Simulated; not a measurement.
**Insertion of a divalent centre (a silylene, a carbene or their kin)**

Start structure (SiH$_{4}$, singlet), relaxed at PBE0-D4/def2-TZVP:

| atom | x (Å) | y (Å) | z (Å) |
| --- | --- | --- | --- |
| Si1 | 0.3038 | 0.8072 | -0.0897 |
| H2 | -0.1013 | -0.5422 | -1.0862 |
| H3 | -0.2888 | -0.8737 | -0.3494 |
| H4 | -1.0019 | 0.6872 | 0.6689 |
| H5 | 1.0881 | -0.0785 | 0.8563 |

The step: SiH₂ + H₂ → SiH₄; bonds formed: Si1–H3; dative contacts that become bonds: Si1–H2; bonds broken: H2–H3. Program: an electronic-structure code. Basis: def2-TZVPP and def2-QZVPP. Cores are frozen in the correlated methods. Extrapolation: Hartree–Fock as exp(−7.88 √X), correlation as X^−2.97. Energies below are by CCSD(T) at an estimated basis limit (MP2 extrapolated from triple and quadruple zeta, plus CCSD(T) − MP2 in triple zeta).

Task: What are the electronic barrier and the energy of the step, from the start structure to the end structure? (Judge from chemistry; the value comes from the calculation.)

Result: Computed: Barrier 0.259 eV; step energy -2.326 eV (downhill); reverse barrier, their difference, 2.585 eV. Barrier and step energy count from the start structure, the reverse barrier from the end structure.

The saddle point: One imaginary mode of 1109i cm⁻¹.
| pair | start (Å) | saddle (Å) | end (Å) |
| --- | --- | --- | --- |
| Si1–H2 | 1.73 | 1.52 | 1.48 |
| Si1–H3 | 1.80 | 1.64 | 1.48 |
| H2–H3 | 0.83 | 1.15 | 2.42 |

Zero-point energy (harmonic, PBE0-D4): ZPE is 0.796 eV at the start and 0.730 eV at the saddle, so the barrier goes from 0.259 to 0.194 eV.

No T1 diagnostic of these runs exceeds 0.016. The restricted Hartree–Fock reference is unstable towards an unrestricted one at one or more of these structures.

Losses and insertions of silylenes and their heavier kin drive the gas-phase chemistry of silicon and germanium vapour deposition.

For scale, one of the runs: CCSD(T)/def2-TZVPP, 98 basis functions, launched by `dft run in.yaml --threads 2 --pin off --events-out ev --progress --plain --max-ram 4352MiB`. Hardware: 2 CPU threads of an Arm Neoverse V1, shared host. Wall time about 1 s.
